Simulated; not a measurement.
Stretching the Cl1–H2 bond in HCl (multiplicity 1 held). Energies count from the point at 1.282 Å.


R- and RO- levels are restricted; in cc, def2 and unpolarised 6-31G sets they are followed outwards from rest. U- levels take the lowest unrestricted solution at each point, which mixes spins at long bonds. Active spaces are followed from rest. Levels need not reach the same state.

Cores are frozen in the correlated methods.

Run with an electronic-structure code. Each number belongs to the level named beside it.

Energies in kcal/mol.

```csv
R (Å),U-PBE/cc-pV(T+d)Z,R-CCSD(T)/cc-pV(T+d)Z,"SC-NEVPT2 on CASSCF(8,5)/cc-pV(T+d)Z","FIC-MRCISD+Q on CASSCF(8,5)/cc-pV(T+d)Z"
1.026,40.8,38.4,36.8,38.2
1.154,8.2,6.9,6.3,6.9
1.282,0.0,0.0,0.0,0.0
1.410,4.2,5.4,5.5,5.4
1.538,14.2,16.5,16.5,16.5
1.731,33.3,36.5,36.5,36.5
1.923,52.5,55.8,55.8,55.6
2.244,79.6,80.4,80.2,80.0
2.564,93.6,94.0,94.1,93.7
2.949,100.5,99.0,101.1,100.7
3.461,104.1,97.2,103.7,103.3
4.102,105.6,93.3,104.3,103.9
5.128,106.2,90.1,104.4,104.0
```

Doubts at one or more of the structures used: a spin-contaminated determinant (U-PBE/cc-pV(T+d)Z); a restricted determinant that unrestricted orbitals would lower (R-CCSD(T)/cc-pV(T+d)Z); other coupled-cluster roots lie near (R-CCSD(T)/cc-pV(T+d)Z); T1 above 0.05 (R-CCSD(T)/cc-pV(T+d)Z).
